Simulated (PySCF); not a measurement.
Metal–ligand bonds in Zn(CH3)1–Y. All species are isolated molecules in the gas phase. One relaxed conformer stands for each flexible species; it need not be the lowest. Multiplicities are imposed; where one is given, others were not computed. Quantity: electronic energy of homolysis of the metal–ligand bond (relaxed doublet parts, no counterpoise, zero-point or spin–orbit term). Level 1: PBE-D3(BJ)/def2-TZVP // PBE-D3(BJ)/def2-SVP (PySCF). Level 2: TPSSh-D3(BJ)/def2-TZVP // PBE-D3(BJ)/def2-SVP (PySCF).

```csv
case,level 1 (kcal/mol),level 2 (kcal/mol)
N(CH3)2: [Zn(CH3)(N(CH3)2)],68.1,withheld
CH3: [Zn(CH3)2],74.5,71.1
OCH3: [Zn(CH3)(OCH3)],84.8,83.7
NH2: [Zn(CH3)(NH2)],86.1,82.1
SH: [Zn(CH3)(SH)],87.3,85.8
```

Q: Fit level 2 = a + b·x to the 4 complete rows by least squares, with x = level 1 in kcal/mol. Give a, b and the rms residual, and predict the withheld value.

A: Means of the 4 rows: x̄ = 83.175, ȳ = 80.675 kcal/mol. Σ(x − x̄)² = 103.47 and Σ(x − x̄)(y − ȳ) = 113.29, so b = 1.095 and a = ȳ − b·x̄ = -10.40 kcal/mol. The rms residual is 1.13 kcal/mol. At x = 68.1 the line gives 64.2 kcal/mol, outside the range of the fitted rows. The run for N(CH3)2: [Zn(CH3)(N(CH3)2)] gave 66.4 kcal/mol, so the line is off by 2.2 kcal/mol, within twice the rms residual.

Codes: PySCF.
